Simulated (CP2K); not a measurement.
# AlH5S (Al(H2S)H3): PM6

Aim: the energy change on altering one bond length of AlH5S (Al(H2S)H3) at PM6, from 2 runs. 

The results are computed with CP2K 2026.2.

1 further run of the same task is left out (set aside as unsound or not needed).

## (1) The molecule

AlH5S has 7 atoms, charge 0, and is taken as a singlet. As SMILES, `[H][Al]([H])([H])<-[SH2]`. The shape comes from GFN2-xTB, which is rough for such elements, and wasn't checked as a minimum.

Bond lengths: Al1–S2 2.471 Å, S2–H3 1.332 Å, S2–H4 1.332 Å, Al1–H5 1.563 Å, Al1–H6 1.577 Å, Al1–H7 1.563 Å. Angles: Al1–S2–H3 90.6°, Al1–S2–H4 90.1°, S2–Al1–H5 96.0°, S2–Al1–H6 92.1°, S2–Al1–H7 95.6°, H3–S2–H4 92.6°, H5–Al1–H6 118.7°, H5–Al1–H7 120.8°, H6–Al1–H7 118.6°.

## (2) The energy at PM6

File gas.inp:

```
&GLOBAL
 PROJECT_NAME gas
 RUN_TYPE ENERGY
 PRINT_LEVEL MEDIUM
&END

&FORCE_EVAL
 METHOD Quickstep
 &DFT
  CHARGE 0
  MULTIPLICITY 1
  &QS
   METHOD PM6
   EPS_DEFAULT 1.0E-10
   &SE
    &COULOMB
     CUTOFF [angstrom] 50
     RC_RANGE [angstrom] 0
    &END
    &EXCHANGE
     CUTOFF [angstrom] 50
     RC_RANGE [angstrom] 0
    &END
   &END
  &END
  &POISSON
   PERIODIC NONE
   POISSON_SOLVER ANALYTIC
  &END
  &SCF
   SCF_GUESS ATOMIC
   EPS_SCF 1.0E-07
   MAX_SCF 150
   ADDED_MOS 8
   &DIAGONALIZATION
    ALGORITHM STANDARD
   &END
   &MIXING
    METHOD DIRECT_P_MIXING
    ALPHA 0.4
   &END
  &END
  &PRINT
   &MOMENTS
    PERIODIC F
    REFERENCE COM
    MAX_MOMENT 1
   &END
   &MO ON
    ENERGIES T
    OCCUPATION_NUMBERS T
    NDIGITS 6
    &EACH
     QS_SCF 0
    &END
    ADD_LAST NUMERIC
   &END
   &HIRSHFELD OFF
   &END
  &END
 &END
 &SUBSYS
  &CELL
   ABC [angstrom] 12.8 12.7 12.7
   PERIODIC NONE
  &END
  &COORD
   Al     0.129800    -0.221970    -1.011590
   S      0.151830    -0.251940     1.458910
   H      0.512600     1.030130     1.485280
   H     -1.145480     0.049310     1.476400
   H      1.682150    -0.187190    -1.188640
   H     -0.666140     1.139260    -1.046260
   H     -0.664760    -1.557600    -1.174090
  &END
  &TOPOLOGY
   &CENTER_COORDINATES
   &END
  &END
 &END
&END
```

Command:

```
$ OMP_NUM_THREADS=1 cp2k.psmp -i gas.inp > gas.out 2>&1
```

Standard output (excerpt; [...] marks lines left out):

```text
CP2K| version string:                                       CP2K version 2026.2
[...]
 GLOBAL| Method name                                                        CP2K
[...]
 GLOBAL| Run type                                                         ENERGY
[...]
                             - Atoms:                                          7
[...]
                             - Spherical basis functions:                     23
[...]
 Number of electrons:                                                         14
[...]
     1 P_Mix/Diag. 0.40E+00    0.0     0.90877125        -7.5385574579 -7.54E+00
[...]
    20 DIIS/Diag.  0.94E-07    0.0     0.00000008       -10.6725747891 -9.95E-14
  *** SCF run converged in    20 steps ***
  Core-core repulsion energy [eV]:                            415.33263063098877
  Core Hamiltonian energy [eV]:                              -431.91472072479678
  Two-electron integral energy [eV]:                         -547.66687846026116
  Electronic energy [eV]:                                    -705.74815995492736
  Total energy [eV]:                                         -290.41552932393859
  Atomic reference energy [eV]:                               293.66300506660912
  Heat of formation [kcal/mol]:                                74.88857563019376
[...]
 SE_DIPOLE| Moment [Debye]          0.58805504      -1.01061543      -3.19260250
 SE_DIPOLE| Derivative [a.u.]       0.00000000       0.00000000       0.00000000
 ENERGY| Total FORCE_EVAL ( QS ) energy [hartree]            -10.672574789097542
[...]
```

Wall time 0.89 s (1 thread of Intel Xeon 6975P-C (Granite Rapids), shared host); peak memory 0.18 GiB.

## (3) The distorted shape

File calc.inp:

```
&GLOBAL
 PROJECT_NAME calc
 RUN_TYPE ENERGY
 PRINT_LEVEL MEDIUM
&END GLOBAL

&FORCE_EVAL
 METHOD QS
 &DFT
  CHARGE 0
  MULTIPLICITY 1
  &QS
   METHOD PM6
   EPS_DEFAULT 1.0E-10
   &SE
    &COULOMB
     CUTOFF [angstrom] 50
     RC_RANGE [angstrom] 0
    &END COULOMB
    &EXCHANGE
     CUTOFF [angstrom] 50
     RC_RANGE [angstrom] 0
    &END EXCHANGE
   &END SE
  &END QS
  &POISSON
   PERIODIC NONE
   POISSON_SOLVER ANALYTIC
  &END POISSON
  &SCF
   SCF_GUESS ATOMIC
   EPS_SCF 1.0E-07
   MAX_SCF 150
   ADDED_MOS 8
   &DIAGONALIZATION
    ALGORITHM STANDARD
   &END DIAGONALIZATION
   &MIXING
    METHOD DIRECT_P_MIXING
    ALPHA 0.4
   &END MIXING
  &END SCF
  &PRINT
   &MOMENTS
    PERIODIC F
    REFERENCE COM
    MAX_MOMENT 1
   &END MOMENTS
   &MO ON
    ENERGIES T
    OCCUPATION_NUMBERS T
    NDIGITS 6
    &EACH
     QS_SCF 0
    &END EACH
    ADD_LAST NUMERIC
   &END MO
   &HIRSHFELD OFF
   &END HIRSHFELD
  &END PRINT
 &END DFT
 &SUBSYS
  &CELL
   ABC [angstrom] 14.4 12.7 12.9
   PERIODIC NONE
  &END CELL
  &COORD
   Al    -1.422548    -0.256750    -0.834540
   S     -1.400518    -0.286720     1.635960
   H     -1.039748     0.995350     1.662330
   H     -2.697828     0.014530     1.653450
   H      1.682150    -0.187190    -1.188640
   H     -2.218488     1.104480    -0.869210
   H     -2.217108    -1.592380    -0.997040
  &END COORD
  &TOPOLOGY
   &CENTER_COORDINATES
   &END CENTER_COORDINATES
  &END TOPOLOGY
 &END SUBSYS
&END FORCE_EVAL
```

Command:

```
$ OMP_NUM_THREADS=1 cp2k.psmp calc.inp > calc.out
```

Standard output (excerpt; [...] marks lines left out):

```text
CP2K| version string:                                       CP2K version 2026.2
[...]
 GLOBAL| Method name                                                        CP2K
[...]
 GLOBAL| Run type                                                         ENERGY
[...]
 GENERATE| WARNING:: No connections detected for Hydrogen - Atom Nr:         5 !
 GENERATE|  Preliminary Number of Bonds generated:                             0
 GENERATE|  Achieved consistency in connectivity generation.
[...]
                             - Atoms:                                          7
[...]
                             - Spherical basis functions:                     23
[...]
 Number of electrons:                                                         14
[...]
     1 P_Mix/Diag. 0.40E+00    0.0     0.90397589        -7.7351682153 -7.74E+00
[...]
    23 DIIS/Diag.  0.97E-07    0.0     0.00000006       -10.4787772473  1.78E-15
  *** SCF run converged in    23 steps ***
  Core-core repulsion energy [eV]:                            391.55957893032939
  Core Hamiltonian energy [eV]:                              -422.77076500281458
  Two-electron integral energy [eV]:                         -507.86168790406657
  Electronic energy [eV]:                                    -676.70160895484787
  Total energy [eV]:                                         -285.14203002451848
  Atomic reference energy [eV]:                               293.66300506660912
  Heat of formation [kcal/mol]:                               196.49836810107777
[...]
 SE_DIPOLE| Moment [Debye]          1.77943942      -1.01211129      -3.42062703
 SE_DIPOLE| Derivative [a.u.]       0.00000000       0.00000000       0.00000000
 ENERGY| Total FORCE_EVAL ( QS ) energy [hartree]            -10.478777247332701
[...]
```

Wall time 0.91 s (1 thread of Intel Xeon 6975P-C (Granite Rapids), shared host); peak memory 0.18 GiB.

## (4) What came out

At PM6:

```
                                                          quantity           value
                                         first shape: total energy    -10.67257 Eh
                                        first shape: dipole moment          3.40 D
                                          first shape: HOMO energy       -10.55 eV
                                          first shape: LUMO energy        -0.48 eV
                                        first shape: HOMO–LUMO gap        10.07 eV
                                    first shape: heat of formation   74.9 kcal/mol
                                     distorted shape: total energy    -10.47878 Eh
                                    distorted shape: dipole moment          3.99 D
                                      distorted shape: HOMO energy        -5.88 eV
                                      distorted shape: LUMO energy        -0.69 eV
                                    distorted shape: HOMO–LUMO gap         5.18 eV
                                distorted shape: heat of formation  196.5 kcal/mol
energy change with the Al1–H5 bond stretched from 1.563 to 3.126 Å        5.273 eV
```

In words: One bond (distorted shape) is far stretched, which a spin-restricted single reference describes badly. With the Al1–H5 bond stretched from 1.563 to 3.126 Å the energy rises by 5.27 eV (509 kJ/mol). The first shape isn't relaxed at this level, so the change isn't measured from a minimum. A restricted reference can't describe the breaking bond well at this length.
